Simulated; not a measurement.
`NC1=CC1` + ethylene → `C=CC1=CC1` + NH₃  (formal exchange of groups at a C–N bond)

Calculated with an electronic-structure code (gas phase, PBE0-D4/def2-TZVP geometries, no zero-point term in ΔE). CCSD(T)/CBS is the MP2 limit (def2-TZVPP, def2-QZVPP) plus CCSD(T) − MP2 in def2-TZVPP, frozen cores. This one scheme is used for every species. Functionals use def2-TZVPP. One conformer a species, not always the lowest.

```tsv
species	PBE-D4 energy (Eh)
`NC1=CC1`	-171.83954
`C=C`	-78.50351
`C=CC1=CC1`	-193.84602
NH₃	-56.51101
```

Problem. Work out ΔE.

Solution. ΔE = (-193.84602) + (-56.51101) − (-171.83954) − (-78.50351) = -0.01398 Eh = -0.38 eV. CCSD(T)/CBS gives -0.46 eV.

Largest T1 diagnostic among the species: 0.011.

The D4 term adds −0.04 eV with B3LYP and −0.02 eV with PBE0; it sums over pairs of atoms, weighted by their polarisabilities, and B3LYP, whose exchange is more repulsive, gets the larger term. In def2-TZVPP, CCSD(T) changes the Hartree–Fock value by −0.13 eV (the triples alone add −0.03 eV) and MP2 changes it by −0.17 eV. Leaving LDA and LC-ωPBE aside and taking each functional with its dispersion term where it has one, the values, not all of them listed here, spread over 0.11 eV, from B97M-V to ωB97X-V. LDA lies +0.04 eV from PBE without D4.

B3LYP here is the variant with VWN-RPA as its local correlation; programs differ in this.

Wall times of runs on species here (4 to 11 atoms): PBE0-D4/def2-TZVPP single point (4 runs), 0.46 to 3.7 s each; PBE0-D4/def2-TZVP vibrational analysis (4 runs), 7.5 s to 3.2 min each. They ran on 2 threads of various AMD EPYC, Arm Neoverse and Intel Xeon processors. The hosts were shared, so the times are rough. The program was a development build.
